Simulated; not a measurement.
in.yaml

```yaml
crystal:
  periodic: [false, false, false]
  atoms:
    - {symbol: N, position_ang: [-0.704780, 0.000000, 0.915942]}
    - {symbol: Mg, position_ang: [0.410534, 0.000000, -0.599600]}
    - {symbol: H, position_ang: [-0.105544, 0.000000, 1.730213]}
basis:
  gaussian: {orbitals: 6-31G}
magnetization: {spin_polarized: false, initial_magnetization: 2}
correlation: {active_space: {window: {electrons: 2, orbitals: 8}, fixed_orbitals: true, states: [{multiplicity: 3, weights: [1, 1]}], root: 0}}
```

```sh
$ dft run in.yaml --threads 1 --pin off --events-out ev --progress --plain --max-ram 2393MiB
```

Log:

```
516 factors; integrals over basis functions are off by at most 2.6e-7 eV
mean field evaluation 1: about -6924.7826 eV, gradient 1.9e1 eV
mean field evaluation 2: about -6924.8300 eV, gradient 1.9e1 eV
mean field evaluation 4: about -6926.1379 eV, gradient 3.6e0 eV
mean field evaluation 8: about -6926.2519 eV, gradient 1.1e-1 eV
mean field evaluation 16: about -6920.9412 eV, gradient 2.3e1 eV
mean field evaluation 32: about -6926.2521 eV, gradient 1.7e-4 eV
mean field evaluation 64: about -6926.1901 eV, gradient 2.3e0 eV
mean field -6926.25208383 eV, -254.5350692983 hartree, gradient 3.5e-6 eV, S^2 2.000000; 7 other end points of the search recorded, 0 dependent functions left out
reference -6926.25208383 eV, -254.5350692983 hartree; 11, 9 occupied and 13, 15 virtual orbitals, 516 factors
state -6926.25725862 eV, -254.5352594685 hartree
state -6922.81181332 eV, -254.4086416891 hartree
Total energy: -6926.25725862 eV, -254.5352594685 hartree
```

Natural occupations, averaged over the states: 0.9997 0.4999 0.4999 0.0003 0.0002 0.0000 0.0000 0.0000.

Ran on 1 thread of Intel Xeon, shared host: 0.39 s wall, 0.08 GiB peak host memory.
